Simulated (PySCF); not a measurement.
# One shape, several levels: C5H6S (2-methylthiophene)

Aim: a comparison of 6 runs (BLYP/def2-SVP, SVWN5/def2-SVP, TPSS/def2-SVP, r2SCAN/def2-SVP, revPBE/def2-SVP, CCSD(T)/def2-SVP) of C5H6S (2-methylthiophene). Input form: a Python script.

The results are computed with PySCF 2.14.0.

## Step 1: The system as given

The species is C5H6S (12 atoms), typed as a singlet with charge 0. As SMILES, `Cc1cccs1`. The shape is that of a PBE0-D4/def2-TZVP optimisation.

Bond lengths: C1–C2 1.489 Å, C2–C3 1.365 Å, C3–C4 1.418 Å, C4–C5 1.361 Å, C2–S6 1.718 Å, C5–S6 1.708 Å, C1–H7 1.091 Å, C1–H8 1.093 Å, C1–H9 1.093 Å, C3–H10 1.083 Å, C4–H11 1.082 Å, C5–H12 1.079 Å. Some angles: C1–C2–C3 128.3°, C1–C2–S6 121.6°, C3–C2–S6 110.1°, C2–C3–C4 113.4°, C3–C4–C5 112.4°, C4–C5–S6 111.2°, C2–S6–C5 92.8°, C2–C1–H7 109.7°, C2–C1–H8 111.9°, C2–C1–H9 111.9°.

## Step 2: A single-point energy at BLYP/def2-SVP (run 1)

calc.py reads:

```python
from pyscf import gto, dft

mol = gto.M(
    atom='''
C     -0.180060    -0.623760     1.893480
C     -0.144840    -0.085780     0.505450
C      0.722890    -0.397700    -0.500900
C      0.467610     0.306850    -1.704690
C     -0.595740     1.149550    -1.598120
S     -1.281630     1.082870    -0.035230
H      0.624580    -1.348270     2.027280
H     -1.125310    -1.127980     2.110720
H     -0.049070     0.164840     2.639060
H      1.524390    -1.115690    -0.378620
H      1.049440     0.191650    -2.609650
H     -1.012270     1.803430    -2.348790
''',
    verbose=4,
    basis='def2-svp',
    spin=0,
    max_memory=1860,
)

mf = dft.RKS(mol, xc='blyp')
mf.grids.level = 5
mf.conv_tol = 1e-10
mf.kernel()
if not mf.converged:
    mf = mf.newton().run(mf.mo_coeff, mf.mo_occ)

e_tot = mf.e_tot
print('E = %.10f Eh' % e_tot)
```

Started as:

```console
OMP_NUM_THREADS=1 python calc.py
```

Log:

```text
PySCF version 2.14.0

[... 86 lines left out ...]
converged SCF energy = -591.951563314115
E = -591.9515633141 Eh
```

Wall time 21 s (1 thread of Intel Xeon 6975P-C (Granite Rapids), shared host); peak memory 0.66 GiB.

## Step 3: A single-point energy at SVWN5/def2-SVP (run 2)

input.py reads:

```python
from pyscf import gto, dft

mol = gto.M(
    atom='''
C     -0.180060    -0.623760     1.893480
C     -0.144840    -0.085780     0.505450
C      0.722890    -0.397700    -0.500900
C      0.467610     0.306850    -1.704690
C     -0.595740     1.149550    -1.598120
S     -1.281630     1.082870    -0.035230
H      0.624580    -1.348270     2.027280
H     -1.125310    -1.127980     2.110720
H     -0.049070     0.164840     2.639060
H      1.524390    -1.115690    -0.378620
H      1.049440     0.191650    -2.609650
H     -1.012270     1.803430    -2.348790
''',
    max_memory=1860,
    basis='def2-svp',
    spin=0,
    verbose=3,
)

myscf = dft.RKS(mol, xc='svwn')
myscf.conv_tol = 1e-10
myscf.grids.level = 5
myscf.kernel()
if not myscf.converged:
    myscf = myscf.newton().run(myscf.mo_coeff, myscf.mo_occ)

e_final = myscf.e_tot
print('E = %.10f Eh' % e_final)
```

Started as:

```console
OMP_NUM_THREADS=1 python input.py
```

Log:

```text
converged SCF energy = -588.900911439155
E = -588.9009114392 Eh
```

Run time: 13 s. Hardware: 1 thread of Intel Xeon 6975P-C (Granite Rapids), shared host; peak memory 0.46 GiB.

Run 3 isn't shown in full; the table further down has it.

## Step 4: The energy at r2SCAN/def2-SVP (run 4)

job.py reads:

```python
from pyscf import gto, dft

mol = gto.M(
    atom='''
C     -0.340264    -1.178736     3.578159
C     -0.273708    -0.162101     0.955162
C      1.366064    -0.751544    -0.946564
C      0.883655     0.579862    -3.221397
C     -1.125785     2.172335    -3.020009
S     -2.421930     2.046328    -0.066575
H      1.180285    -2.547861     3.831004
H     -2.126528    -2.131573     3.988683
H     -0.092729     0.311502     4.987101
H      2.880680    -2.108349    -0.715488
H      1.983154     0.362166    -4.931524
H     -1.912913     3.407989    -4.438570
''',
    verbose=4,
    unit='bohr',
    max_memory=1860,
    charge=0,
    basis='def2-svp',
)

calc0 = dft.RKS(mol, xc='r2scan')
calc0.conv_tol = 1e-10
calc0.grids.level = 5
calc0.kernel()
if not calc0.converged:
    calc0 = calc0.newton().run(calc0.mo_coeff, calc0.mo_occ)

etot = calc0.e_tot
print('Final energy', etot)
```

Started as:

```console
OMP_NUM_THREADS=1 python job.py
```

Log:

```text
PySCF version 2.14.0

[... 85 lines left out ...]
converged SCF energy = -591.915276993703
Final energy -591.9152769937031
```

Run time: 38 s. Hardware: 1 thread of Intel Xeon 6975P-C (Granite Rapids), shared host; peak memory 0.72 GiB.

Run 5 isn't shown in full; the table further down has it.

## Step 5: The energy at CCSD(T)/def2-SVP (run 6)

input.py reads:

```python
from pyscf import gto, cc

mol = gto.M(
    atom='''
C     -0.340264    -1.178736     3.578159
C     -0.273708    -0.162101     0.955162
C      1.366064    -0.751544    -0.946564
C      0.883655     0.579862    -3.221397
C     -1.125785     2.172335    -3.020009
S     -2.421930     2.046328    -0.066575
H      1.180285    -2.547861     3.831004
H     -2.126528    -2.131573     3.988683
H     -0.092729     0.311502     4.987101
H      2.880680    -2.108349    -0.715488
H      1.983154     0.362166    -4.931524
H     -1.912913     3.407989    -4.438570
''',
    unit='bohr',
    verbose=3,
    basis='def2-svp',
    max_memory=1860,
    spin=0,
)

mf = mol.RHF()
mf.conv_tol = 1e-10
mf.kernel()
if not mf.converged:
    mf = mf.newton().run(mf.mo_coeff, mf.mo_occ)

mycc = cc.CCSD(mf, frozen=10)
mycc.kernel()
e_t = mycc.ccsd_t()
etot = mycc.e_tot + e_t
print('E(%s) = %.9f' % ('CCSD(T)', etot))
```

Started as:

```console
OMP_NUM_THREADS=1 python input.py
```

Log:

```text
converged SCF energy = -590.078753321293
E(CCSD) = -590.9251857715909  E_corr = -0.8464324502983861
CCSD(T) correction = -0.0352874708257633
E(CCSD(T)) = -590.960473242
```

Wall time 67 s (1 thread of Intel Xeon 6975P-C (Granite Rapids), shared host); peak memory 1.5 GiB.

## Step 6: All runs side by side

```tsv
run	level	integration grid	frozen core orbitals	energy (Eh)	dipole moment (D) of the reference	HOMO energy (eV)	LUMO energy (eV)	wall time
1	BLYP/def2-SVP	5	–	-591.951563	0.52	-5.20	-0.74	21 s
2	SVWN5/def2-SVP	5	–	-588.900911	0.60	-5.58	-1.10	13 s
3	TPSS/def2-SVP	5	–	-592.124835	0.63	-5.47	-0.84	44 s
4	r2SCAN/def2-SVP	5	–	-591.915277	0.67	-5.67	-0.86	38 s
5	revPBE/def2-SVP	5	–	-591.934864	0.60	-5.40	-0.89	22 s
6	CCSD(T)/def2-SVP	–	10	-590.960473	0.74	-8.63	3.50	67 s
```

## Step 7: Summary of results

```
                                           quantity          value
                                run 6: total energy  -590.96047 Eh
        run 6: dipole moment (Hartree–Fock density)         0.74 D
         run 6: HOMO energy (Hartree–Fock orbitals)       -8.63 eV
         run 6: LUMO energy (Hartree–Fock orbitals)        3.50 eV
       run 6: HOMO–LUMO gap (Hartree–Fock orbitals)       12.13 eV
run 6: correlation energy (10 core orbitals frozen)     -881.7 mEh
                              run 6: (T) correction     -35.29 mEh
                               run 6: T1 diagnostic          0.011
```

What this shows: Among the runs that give it from their own density at one geometry, the dipole moment runs from 0.52 D (BLYP/def2-SVP) to 0.67 D (r2SCAN/def2-SVP). Among the runs that give it from their own density at one geometry, the HOMO–LUMO gap runs from 4.46 eV (BLYP/def2-SVP) to 4.82 eV (r2SCAN/def2-SVP). Totals of different functionals can't be ranked against each other. All runs together took 3.4 min, the longest 67 s.
